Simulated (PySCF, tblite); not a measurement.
# C₄H₁₁B: bond homolysis

Aim: compute the bond homolysis of C₄H₁₁B (`CCB(C)C`).

Computed with tblite 0.8.0 and PySCF 2.14.0 and routines of our own; the level stands in each step. Atoms count from 0.

### Step 1. The starting structure

16 atoms, charge 0, multiplicity 1; geometry from: start built from the parent or by distance geometry.

### Step 2. Geometry optimisation with GFN2-xTB

Job settings and geometry (Å):

```
{"job": {"kind": "relax", "xc": "GFN2-xTB", "basis": "xTB"}, "charge": 0, "multiplicity": 1}
C      1.939500    -0.572300    -0.327400
C      0.944500    -0.041000     0.714400
B     -0.494100     0.168300     0.139500
C     -1.155000     1.648200     0.072900
C     -1.365900    -1.073400    -0.363300
H      1.591500    -1.564200    -0.703000
H      2.935800    -0.664200     0.111700
H      1.995700     0.154100    -1.168900
H      0.902800    -0.787100     1.570300
H      1.335400     0.904700     1.149400
H     -1.409900     1.890300    -0.962300
H     -0.450700     2.379800     0.492800
H     -2.089000     1.650100     0.722100
H     -1.471600    -1.803300     0.442200
H     -2.374600    -0.719300    -0.708100
H     -0.849600    -1.552800    -1.205100
```

Command:

```
$ OMP_NUM_THREADS=1 python redox_run.py task.json out
```

This one command runs all jobs of the session in turn.

Log:

```text
step      E/eV     max force
  0    -418.47131    1.433
  1    -418.60249    0.738
  2    -418.65358    0.503
  3    -418.66897    0.275
  4    -418.67370    0.152
  5    -418.67507    0.127
  6    -418.67704    0.129
  7    -418.67810    0.121
  8    -418.67872    0.062
  9    -418.67902    0.045
 10    -418.67931    0.044
 11    -418.67958    0.060
 12    -418.67976    0.045
 13    -418.67987    0.028
 14    -418.67997    0.025
 15    -418.68010    0.047
 16    -418.68027    0.058
 17    -418.68043    0.048
 18    -418.68054    0.027
 19    -418.68061    0.021
 20    -418.68066    0.023
 21    -418.68070    0.017
 22    -418.68073    0.013
 23    -418.68076    0.014
 24    -418.68080    0.015
 25    -418.68084    0.017
 26    -418.68088    0.016
 27    -418.68090    0.013
 28    -418.68092    0.012
 29    -418.68095    0.014
 30    -418.68099    0.017
 31    -418.68102    0.018
 32    -418.68105    0.012
 33    -418.68107    0.012
 34    -418.68108    0.012
 35    -418.68110    0.014
 36    -418.68111    0.010
 37    -418.65500    0.789
 38    -418.67739    0.364
 39    -418.68435    0.242
 40    -418.68555    0.147
 41    -418.68613    0.051
 42    -418.68619    0.027
 43    -418.68623    0.011
 44    -418.68625    0.013
 45    -418.68627    0.018
 46    -418.68630    0.017
 47    -418.68633    0.016
 48    -418.68636    0.018
 49    -418.68640    0.020
 50    -418.68645    0.021
 51    -418.68650    0.023
 52    -418.68658    0.028
 53    -418.68669    0.036
 54    -418.68686    0.038
 55    -418.68707    0.035
 56    -418.68728    0.035
 57    -418.68747    0.036
 58    -418.68768    0.036
 59    -418.68789    0.043
 60    -418.68810    0.039
 61    -418.68830    0.034
 62    -418.68853    0.045
 63    -418.68889    0.060
 64    -418.68942    0.062
 65    -418.69003    0.065
 66    -418.69035    0.069
 67    -418.69011    0.143
 68    -418.69108    0.055
 69    -418.69140    0.042
 70    -418.69243    0.076
 71    -418.69304    0.062
 72    -418.69375    0.065
 73    -418.69435    0.074
 74    -418.69502    0.059
 75    -418.69575    0.050
 76    -418.69626    0.038
 77    -418.69643    0.037
 78    -418.69661    0.034
 79    -418.69680    0.030
 80    -418.69693    0.027
 81    -418.69700    0.026
 82    -418.69707    0.020
 83    -418.69715    0.024
 84    -418.69724    0.024
 85    -418.69730    0.031
 86    -418.69737    0.035
 87    -418.69746    0.028
 88    -418.69763    0.027
 89    -418.69774    0.030
 90    -418.69789    0.035
 91    -418.69806    0.038
 92    -418.69837    0.040
 93    -418.69870    0.053
 94    -418.69854    0.135
 95    -418.69928    0.036
 96    -418.69941    0.028
 97    -418.69957    0.027
 98    -418.69977    0.031
 99    -418.69989    0.019
100    -418.70000    0.017
101    -418.70005    0.016
102    -418.70009    0.015
103    -418.70014    0.017
104    -418.70021    0.019
105    -418.70028    0.020
106    -418.70036    0.020
107    -418.70047    0.024
108    -418.70060    0.026
109    -418.70073    0.028
110    -418.70086    0.027
111    -418.70099    0.035
112    -418.70115    0.035
113    -418.70129    0.030
114    -418.70142    0.024
115    -418.70148    0.024
116    -418.70155    0.023
117    -418.70163    0.019
118    -418.70177    0.018
119    -418.70190    0.022
120    -418.70206    0.031
121    -418.70220    0.038
122    -418.70241    0.045
123    -418.70269    0.039
124    -418.70305    0.036
125    -418.70325    0.034
126    -418.70352    0.085
127    -418.70382    0.053
128    -418.70412    0.039
129    -418.70440    0.078
130    -418.70467    0.032
131    -418.70500    0.026
132    -418.70530    0.039
133    -418.70540    0.026
134    -418.70555    0.024
135    -418.70575    0.034
136    -418.70587    0.028
137    -418.70597    0.035
138    -418.70611    0.036
139    -418.70638    0.034
140    -418.70666    0.041
141    -418.70706    0.041
142    -418.69648    0.542
143    -418.70735    0.041
144    -418.70750    0.026
145    -418.70786    0.038
146    -418.70799    0.104
147    -418.70841    0.035
148    -418.70876    0.036
149    -418.70799    0.220
150    -418.70955    0.058
151    -418.71007    0.057
152    -418.70313    0.405
153    -418.71073    0.057
154    -418.71128    0.050
155    -418.70820    0.397
156    -418.71264    0.054
157    -418.71354    0.053
158    -418.70770    0.484
159    -418.71482    0.037
160    -418.71558    0.052
161    -418.71243    0.396
162    -418.71684    0.057
163    -418.71740    0.069
164    -418.71762    0.205
165    -418.71850    0.084
166    -418.71886    0.065
167    -418.71995    0.099
168    -418.72079    0.092
169    -418.72196    0.056
170    -418.72124    0.165
171    -418.72279    0.064
172    -418.72318    0.050
173    -418.72383    0.053
174    -418.72448    0.103
175    -418.72515    0.061
176    -418.72576    0.052
177    -418.72640    0.092
178    -418.72734    0.058
179    -418.72850    0.080
180    -418.72907    0.072
181    -418.72986    0.065
182    -418.73042    0.061
183    -418.73091    0.045
184    -418.73121    0.038
185    -418.73141    0.026
186    -418.73147    0.031
187    -418.73156    0.014
188    -418.73162    0.014
189    -418.73168    0.014
190    -418.73171    0.014
191    -418.73176    0.013
192    -418.73184    0.011
193    -418.73187    0.012
194    -418.73190    0.012
195    -418.73193    0.012
196    -418.73197    0.017
197    -418.73202    0.019
198    -418.73207    0.017
199    -418.73210    0.016
200    -418.73213    0.015
201    -418.73216    0.014
202    -418.73220    0.013
203    -418.73222    0.011
204    -418.73225    0.015
205    -418.73228    0.015
206    -418.73230    0.015
207    -418.73233    0.015
208    -418.73236    0.016
209    -418.73238    0.016
210    -418.73242    0.015
211    -418.73245    0.014
212    -418.73249    0.015
213    -418.73254    0.018
214    -418.73260    0.022
215    -418.73269    0.025
216    -418.73278    0.026
217    -418.73287    0.025
218    -418.73289    0.050
219    -418.73301    0.028
220    -418.73309    0.028
221    -418.73334    0.026
222    -418.73347    0.030
223    -418.73360    0.025
224    -418.73376    0.030
225    -418.73390    0.021
226    -418.73391    0.062
227    -418.73410    0.023
228    -418.73417    0.018
229    -418.73428    0.023
230    -418.73431    0.020
231    -418.73438    0.019
232    -418.73442    0.019
233    -418.73448    0.017
234    -418.73453    0.025
235    -418.73458    0.017
236    -418.73462    0.022
237    -418.73467    0.014
238    -418.73472    0.011
239    -418.73475    0.008
```

The steps of the relaxation: (not every step is listed)

```tsv
step	energy from step 0 (eV)	largest force (eV/Å)
0	0.0000	1.4330
1	-0.1312	0.7377
2	-0.1823	0.5027
3	-0.1977	0.2751
4	-0.2024	0.1524
5	-0.2038	0.1269
6	-0.2057	0.1290
7	-0.2068	0.1212
8	-0.2074	0.0624
30	-0.2097	0.0173
52	-0.2153	0.0282
74	-0.2237	0.0591
96	-0.2281	0.0282
118	-0.2305	0.0177
140	-0.2353	0.0414
162	-0.2455	0.0571
184	-0.2599	0.0385
206	-0.2610	0.0154
228	-0.2629	0.0185
234	-0.2632	0.0247
235	-0.2633	0.0171
236	-0.2633	0.0220
237	-0.2634	0.0137
238	-0.2634	0.0110
239	-0.2634	0.0081
```

Close pairs (by a distance rule), those that changed most:

```tsv
bond	before (Å)	after (Å)	change (Å)
C3–H12	1.137	1.088	-0.050
B2–C3	1.622	1.578	-0.044
C1–H8	1.136	1.095	-0.041
C4–H14	1.123	1.087	-0.036
C0–H5	1.116	1.088	-0.029
C0–H7	1.113	1.088	-0.026
B2–C4	1.598	1.576	-0.022
C1–B2	1.563	1.583	+0.019
```

The end geometry stands in the next job.

### Step 3. Harmonic vibrations with GFN2-xTB

Job settings and geometry (Å):

```
{"job": {"kind": "ir", "xc": "GFN2-xTB", "basis": "xTB"}, "charge": 0, "multiplicity": 1}
C      1.839593    -0.982551     0.061919
C      0.994588     0.192956     0.553960
B     -0.487800     0.304989     0.011235
C     -1.383785     1.517197     0.479430
C     -1.080211    -0.766919    -0.980970
H      1.374248    -1.928933     0.327894
H      2.835278    -0.958348     0.502050
H      1.949078    -0.950929    -1.019661
H      0.960054     0.161504     1.648301
H      1.524219     1.123284     0.322605
H     -2.316036     1.165417     0.920277
H     -1.675982     2.122403    -0.378586
H     -0.905055     2.178235     1.198255
H     -1.064987    -1.757541    -0.527302
H     -2.101831    -0.564405    -1.293236
H     -0.468835    -0.847267    -1.878920
```

Log:

```text
mode    cm-1     km/mol
  1      35.4      0.11
  2      79.3      0.31
  3      97.4      5.24
  4     200.2      0.01
  5     221.0      0.16
  6     286.6      0.01
  7     320.6      0.05
  8     406.1      1.23
  9     636.9      7.86
 10     670.4      0.57
 11     715.9      0.04
 12     861.1      3.20
 13     865.3      3.64
 14     870.1    143.34
 15     980.3     48.56
 16    1012.4     17.14
 17    1067.8     36.49
 18    1142.4    124.29
 19    1182.4    170.08
 20    1236.5      4.16
 21    1319.3     26.41
 22    1383.4     42.61
 23    1389.2     14.05
 24    1416.0      0.33
 25    1463.3     10.04
 26    1488.8      0.50
 27    1490.5      3.38
 28    1491.9      0.34
 29    1497.9      0.23
 30    1514.2      2.60
 31    1516.2      1.98
 32    2928.3     38.17
 33    2953.9     29.69
 34    2999.8      6.02
 35    3003.5     54.57
 36    3013.3     39.60
 37    3015.8     48.08
 38    3018.8     11.02
 39    3030.8     58.71
 40    3033.5     34.21
 41    3036.9     51.66
 42    3038.1     49.63
ZPE 370.433  H(298)-E 394.493  G(298)-E 288.179 kJ/mol  S 356.58 J/(mol K)
```

The strongest bands and the atoms that carry them (share of the mass-weighted mode):

```tsv
cm⁻¹	km/mol	atoms
870	143.3	B2 21 %, H10 11 %
980	48.6	H8 19 %, H9 17 %, H7 16 %, H5 16 %
1142	124.3	B2 47 %
1182	170.1	B2 61 %
3004	54.6	H13 45 %, H15 26 %, H11 13 %
3031	58.7	H5 51 %, H7 40 %
3037	51.7	H7 32 %, H14 29 %, H5 25 %
3038	49.6	H14 57 %, H7 18 %, H5 15 %
```

### Step 4. Relaxing the molecule at PBE0-D3(BJ)/def2-SVP

The job, as its differences from that of step 3:

```diff
@@ -1,2 +1,2 @@
-{"job": {"kind": "ir", "xc": "GFN2-xTB", "basis": "xTB"}, "charge": 0, "multiplicity": 1}
+{"job": {"xc": "PBE0", "basis": "def2-SVP", "d3": "d3bj", "grid": 1, "kind": "geom"}, "charge": 0, "multiplicity": 1}
 C      1.839593    -0.982551     0.061919
```

Log:

```text
step   0  E = -183.55198299  max force = 0.013781
step   1  E = -183.55408782  max force = 0.002221
step   2  E = -183.55411918  max force = 0.000188
step   3  E = -183.55411945  max force = 0.000098
optimisation converged
```

Run time: 19 s. Hardware: 1 thread of Intel Xeon Platinum 8488C, shared host.

Step by step:

```tsv
step	energy from step 0 (eV)	largest force component (eV/Å)
0	0.0000	0.7086
1	-0.0573	0.1142
2	-0.0581	0.0097
3	-0.0581	0.0050
```

Distances of close pairs at the start and the end, largest changes first:

```tsv
bond	before (Å)	after (Å)	change (Å)
C4–H13	1.090	1.105	+0.016
C3–H11	1.090	1.105	+0.016
C4–H15	1.089	1.104	+0.015
C3–H10	1.090	1.104	+0.015
C0–H7	1.088	1.102	+0.014
C0–H5	1.088	1.102	+0.014
C1–H8	1.095	1.109	+0.013
C1–H9	1.095	1.109	+0.013
```

The end geometry stands in the next job.

```tsv
at the end point	value
rotational constants (GHz, main isotopes)	6.936, 3.207, 2.317
dipole moment (D)	0.05
```

### Step 5. Single point (C4H11B): M06-2X/def2-TZVP

Geometry: PBE0-D3(BJ)/def2-SVP.

Job settings and geometry (Å):

```
{"job": {"kind": "sp", "xc": "M06-2X", "basis": "def2-TZVP", "grid": 3}, "charge": 0, "multiplicity": 1}
C      1.847459    -0.988677     0.026024
C      0.998189     0.170552     0.528372
B     -0.489642     0.310238     0.022430
C     -1.364770     1.516440     0.530800
C     -1.102488    -0.739459    -0.977722
H      1.394299    -1.960662     0.278348
H      2.861877    -0.982706     0.454711
H      1.958040    -0.964822    -1.069834
H      0.943522     0.166650     1.635814
H      1.490323     1.140812     0.314981
H     -2.309129     1.143872     0.965712
H     -1.675146     2.124181    -0.338899
H     -0.877557     2.180591     1.260293
H     -1.073049    -1.742707    -0.514530
H     -2.135586    -0.536549    -1.295701
H     -0.467203    -0.828816    -1.876651
```

Log:

```text
coarse grid: 53096 points
cycle   1  E = -183.8306992742  dE =  3.459e-01  |g| = 4.109e-01  |ddm| = 2.563e+00
cycle   2  E = -183.8487467623  dE = -1.805e-02  |g| = 3.248e-01  |ddm| = 6.126e-01
cycle   3  E = -183.8760073689  dE = -2.726e-02  |g| = 3.164e-02  |ddm| = 3.197e-01
cycle   4  E = -183.8762934040  dE = -2.860e-04  |g| = 8.520e-03  |ddm| = 3.853e-02
cycle   5  E = -183.8763104728  dE = -1.707e-05  |g| = 2.840e-03  |ddm| = 8.939e-03
cycle   6  E = -183.8763125695  dE = -2.097e-06  |g| = 5.290e-04  |ddm| = 3.002e-03
final grid: 178408 points
cycle   7  E = -183.8773292771  dE = -6.979e-06  |g| = 1.550e-03  |ddm| = 1.483e-02
cycle   8  E = -183.8773294730  dE = -1.959e-07  |g| = 1.365e-03  |ddm| = 2.405e-03
cycle   9  E = -183.8773299216  dE = -4.486e-07  |g| = 8.861e-05  |ddm| = 9.345e-04
cycle  10  E = -183.8773299241  dE = -2.436e-09  |g| = 5.101e-05  |ddm| = 1.602e-04
converged SCF energy = -183.8773299241
```

Run time: 22 s. Hardware: 1 thread of Intel Xeon Platinum 8488C, shared host; peak memory 0.91 GiB.

### Step 6. Geometry optimisation with GFN2-xTB

This step treats C4H10B radical, labelled `[CH2]B(C)CC` (the label fixes atoms and charge, not where charge and spin sit).

Job settings and geometry (Å):

```
{"job": {"kind": "relax", "xc": "GFN2-xTB", "basis": "xTB"}, "charge": 0, "multiplicity": 2}
C      1.863700    -0.994800     0.020700
C      0.987500     0.179200     0.505400
B     -0.472200     0.302600     0.025600
C     -1.367300     1.531100     0.510200
C     -1.105700    -0.743300    -0.966400
H      1.383300    -1.962400     0.269600
H      2.862300    -0.976900     0.443700
H      1.969500    -0.955800    -1.064800
H      0.952500     0.159800     1.634600
H      1.481000     1.138100     0.320300
H     -1.682100     2.120200    -0.345800
H     -0.886000     2.173900     1.260200
H     -1.084200    -1.740400    -0.497900
H     -2.128200    -0.538500    -1.304600
H     -0.474700    -0.811900    -1.876100
```

Log:

```text
step      E/eV     max force
  0    -402.22858    2.899
  1    -402.45781    2.012
  2    -402.57619    1.157
  3    -402.63455    0.984
  4    -402.69389    0.762
  5    -402.71173    0.535
  6    -402.72391    0.432
  7    -402.73380    0.397
  8    -402.74063    0.285
  9    -402.74558    0.198
 10    -402.74999    0.168
 11    -402.75411    0.232
 12    -402.75818    0.241
 13    -402.76168    0.157
 14    -402.76410    0.128
 15    -402.76594    0.139
 16    -402.76796    0.149
 17    -402.77057    0.160
 18    -402.77353    0.189
 19    -402.77622    0.154
 20    -402.77816    0.103
 21    -402.77926    0.073
 22    -402.77978    0.054
 23    -402.78003    0.035
 24    -402.78018    0.028
 25    -402.78033    0.032
 26    -402.78049    0.037
 27    -402.78064    0.027
 28    -402.78079    0.033
 29    -402.78099    0.036
 30    -402.78123    0.047
 31    -402.78146    0.040
 32    -402.78162    0.033
 33    -402.78175    0.036
 34    -402.78187    0.031
 35    -402.78197    0.025
 36    -402.78203    0.021
 37    -402.78206    0.018
 38    -402.78210    0.017
 39    -402.78213    0.017
 40    -402.78216    0.009
```

Step by step: (not every step is listed)

```tsv
step	energy from step 0 (eV)	largest force (eV/Å)
0	0.0000	2.8990
1	-0.2292	2.0120
2	-0.3476	1.1565
3	-0.4060	0.9840
4	-0.4653	0.7617
5	-0.4831	0.5350
6	-0.4953	0.4321
7	-0.5052	0.3972
8	-0.5120	0.2848
10	-0.5214	0.1682
12	-0.5296	0.2410
14	-0.5355	0.1282
16	-0.5394	0.1494
18	-0.5449	0.1889
20	-0.5496	0.1027
22	-0.5512	0.0536
24	-0.5516	0.0284
26	-0.5519	0.0366
28	-0.5522	0.0335
30	-0.5526	0.0473
32	-0.5530	0.0329
34	-0.5533	0.0309
35	-0.5534	0.0246
36	-0.5534	0.0206
37	-0.5535	0.0184
38	-0.5535	0.0175
39	-0.5535	0.0169
40	-0.5536	0.0095
```

Distances of close pairs at the start and the end, largest changes first:

```tsv
bond	before (Å)	after (Å)	change (Å)
B2–C3	1.595	1.501	-0.095
C1–B2	1.541	1.598	+0.057
C1–H8	1.130	1.096	-0.034
C0–H5	1.109	1.088	-0.021
C4–H14	1.109	1.089	-0.020
C3–H11	1.099	1.079	-0.019
C0–C1	1.543	1.526	-0.017
C4–H12	1.102	1.088	-0.014
```

The next job starts from the end point, and lists it.

### Step 7. Vibrational analysis with GFN2-xTB

Job settings and geometry (Å):

```
{"job": {"kind": "ir", "xc": "GFN2-xTB", "basis": "xTB"}, "charge": 0, "multiplicity": 2}
C      1.846260    -1.006816     0.016988
C      1.052788     0.188018     0.538767
B     -0.431511     0.374254    -0.023679
C     -1.193039     1.612070     0.350403
C     -1.076160    -0.728788    -0.963973
H      1.340045    -1.940281     0.252070
H      2.840472    -1.037170     0.462074
H      1.963804    -0.947951    -1.063078
H      0.959110     0.098670     1.626977
H      1.641719     1.095056     0.376403
H     -2.007180     2.008431    -0.237016
H     -0.976554     2.210567     1.222245
H     -1.079563    -1.710759    -0.495269
H     -2.098253    -0.502854    -1.256601
H     -0.482498    -0.831399    -1.871700
```

Log:

```text
mode    cm-1     km/mol
  1      40.5      0.43
  2      80.9      1.66
  3     200.0      0.55
  4     225.3      0.03
  5     279.1      1.77
  6     325.3      1.35
  7     339.0     11.09
  8     402.5      0.99
  9     656.6     22.11
 10     682.3      4.83
 11     694.7     13.87
 12     780.5     12.10
 13     841.6    104.34
 14     873.0     10.29
 15     964.4     20.56
 16    1008.3     32.06
 17    1080.6      5.17
 18    1132.7     78.31
 19    1204.6     26.38
 20    1230.0      8.19
 21    1296.9      0.71
 22    1373.9      6.46
 23    1414.0      0.73
 24    1429.3      0.29
 25    1460.9      8.24
 26    1483.0      7.17
 27    1495.9      0.71
 28    1512.1      2.25
 29    1512.9      3.47
 30    2922.3     36.54
 31    2960.2     30.18
 32    3002.1     30.84
 33    3005.1     54.12
 34    3025.0     14.50
 35    3027.3     50.10
 36    3035.7     44.77
 37    3040.2     36.15
 38    3076.8     27.17
 39    3098.4     49.10
ZPE 336.233  H(298)-E 359.330  G(298)-E 254.068 kJ/mol  S 353.05 J/(mol K)
```

Which atoms move in the most intense modes:

```tsv
cm⁻¹	km/mol	atoms
842	104.3	B2 19 %, H12 17 %, H14 17 %, C4 12 %
1133	78.3	B2 52 %, C1 13 %
2922	36.5	H8 83 %
3005	54.1	H6 81 %
3027	50.1	H7 73 %, H5 17 %
3036	44.8	H5 71 %, H7 15 %
3040	36.1	H13 88 %
3098	49.1	H10 47 %, H11 43 %
```

### Step 8. Relaxing the molecule at PBE0-D3(BJ)/def2-SVP

This step treats C₄H₁₀B radical, labelled `[CH2]B(C)CC` (the label fixes atoms and charge, not where charge and spin sit).

The job, as its differences from that of step 7:

```diff
@@ -1,2 +1,2 @@
-{"job": {"kind": "ir", "xc": "GFN2-xTB", "basis": "xTB"}, "charge": 0, "multiplicity": 2}
+{"job": {"xc": "PBE0", "basis": "def2-SVP", "d3": "d3bj", "grid": 1, "kind": "geom"}, "charge": 0, "multiplicity": 2}
 C      1.846260    -1.006816     0.016988
```

Log:

```text
step   0  E = -182.89099629  max force = 0.020484
step   1  E = -182.89436015  max force = 0.004561
step   2  E = -182.89464034  max force = 0.001192
step   3  E = -182.89484218  max force = 0.001211
step   4  E = -182.89492851  max force = 0.000615
step   5  E = -182.89493872  max force = 0.000208
optimisation converged
```

It took 41 s on 1 thread of Intel Xeon Platinum 8488C, shared host.

The steps of the relaxation:

```tsv
step	energy from step 0 (eV)	largest force component (eV/Å)
0	0.0000	1.0533
1	-0.0915	0.2345
2	-0.0992	0.0613
3	-0.1047	0.0623
4	-0.1070	0.0316
5	-0.1073	0.0107
```

Distances of close pairs at the start and the end, largest changes first:

```tsv
bond	before (Å)	after (Å)	change (Å)
B2–C3	1.501	1.546	+0.046
C3–H11	1.079	1.098	+0.018
C3–H10	1.079	1.097	+0.018
C4–H12	1.088	1.105	+0.016
C4–H14	1.089	1.105	+0.016
C1–B2	1.598	1.583	-0.016
C1–H9	1.094	1.108	+0.015
C0–H5	1.088	1.102	+0.014
```

The next job starts from the end point, and lists it.

```tsv
at the end point	value
rotational constants (GHz, main isotopes)	7.083, 3.373, 2.385
dipole moment (D)	0.45
⟨S²⟩	0.753
```

(Continued in part 2 of 4.)
